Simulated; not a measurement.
Reaction (atomization): `CC(=N)C(N)F` → 3 C• + F• + 7 H• + 2 N•

Gas-phase electronic energies from the program, PBE0-D4/def2-TZVP geometries. CBS: MP2 limit from def2 TZ/QZ plus the TZ coupled-cluster correction, frozen cores. This one scheme is used for every species, atoms too. Functionals use def2-TZVPP. B3LYP here is the variant with VWN-RPA as its local correlation; programs differ in this. Open shells (•) are unrestricted, without spin–orbit coupling. Spin–orbit coupling would lower the free atoms: a little for C, F. One conformer a species, not always the lowest.

What is ΔE at CCSD(T)/CBS? (Best estimate.)

The calculation gave: +5106.3 kJ/mol.

What do these levels give: PBE-D4, B3LYP-D4, ωB97X-V, ωB97M-V, PBE0, HF/CBS(def2)? (Estimate.)

The calculation gave: PBE-D4 5289.5, B3LYP-D4 5133.0, ωB97X-V 5135.0, ωB97M-V 5140.7, PBE0 5132.2, HF/CBS(def2) 3545.3 kJ/mol.

Largest T1 diagnostic among the species: 0.012.

The D4 term adds +37.9 kJ/mol with B3LYP and +19.9 kJ/mol with PBE0; it sums over pairs of atoms, weighted by their polarisabilities, and B3LYP, whose exchange is more repulsive, gets the larger term. From PBE to PBE0 (25 % exact exchange), in def2-TZVPP and without D4, ΔE moves by −133.5 kJ/mol: exact exchange takes away binding that semilocal exchange gives to molecules.

For atomizations the MP2-based limit and the directly extrapolated one differ by several kJ/mol either way, and by 10 to 25 for some Ge, Se and Sn compounds, so smaller differences from it don't rank the levels.

Wall times of runs on species here (13 atoms): PBE-D4/def2-TZVPP single point, 3.2 s; PBE0-D4/def2-TZVPP single point, 3.5 s; B3LYP-D4/def2-TZVPP single point, 6 s; wB97M-V/def2-TZVPP single point, 14 s; PBE0-D4/def2-TZVP relaxation, 49 s; CCSD(T)/def2-TZVPP single point, 6.7 min. They ran on 4 threads of Arm Neoverse V1. The hosts were shared, so the times are rough. The program was a development build.
